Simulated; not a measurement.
fcc Au, treated with PBE (plane waves, PAW).

Numerical settings: plane-wave cutoff 500 eV, 14×8×1 k mesh (along the axes of the cell as run), Fermi–Dirac smearing 0.1 eV, scalar-relativistic PAW data made under PBE.

Predict the surface energy of the (310) face and work function of the (310) face.


- surface energy of the (310) face: 0.92 J/m²
- work function of the (310) face: 5.00 eV

The slab of 20 atoms is relaxed and unreconstructed.

Spin–orbit coupling is not included; it can shift volumes and moduli of such heavy elements.

Computed values are for the static lattice.
